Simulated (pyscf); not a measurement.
`[CH]#[C][F]` + `[FH]` → `[CH]#[CH]` + `[F][F]` (four-centre exchange; singlet surface; C–F, F–H broken, C–H, F–F formed). PySCF, gas phase, ωB97X-D3(BJ)/def2-SVP geometries. Energies in kcal/mol from the separated reactants.

| level | barrier | reaction energy |
|---|---|---|
| ωB97X-D3(BJ)/def2-TZVP | 125.6 | +93.8 |
| PBE/def2-TZVP | [?] | +91.0 |
| r²SCAN/def2-TZVP | 94.5 | +93.4 |
| M06-2X/def2-TZVP | 133.4 | +100.1 |
| ωB97M-D3(BJ)/def2-TZVP | 125.6 | +94.3 |
| HF/def2-TZVP | [?] | [?] |

Question: Some entries are withheld; supply them.

Answer: 
- PBE/def2-TZVP, barrier: 86.9
- HF/def2-TZVP, barrier: 168.3
- HF/def2-TZVP, reaction energy: +103.5

At PBE this geometry lies under the product side: in single points on another level's saddle the reverse barrier vanishes, and the forward threshold there is about the reaction energy. The same reactants have a lower exit, to H₂C=C(F)–F (barrier +38.1 kcal/mol at ωB97M-D3(BJ)/def2-TZVP, against +125.6 kcal/mol here). One saddle was located; it need not be the lowest between these sides. A restricted solution here is unstable towards spin polarisation, so biradical character is likely and single-reference numbers are less safe.
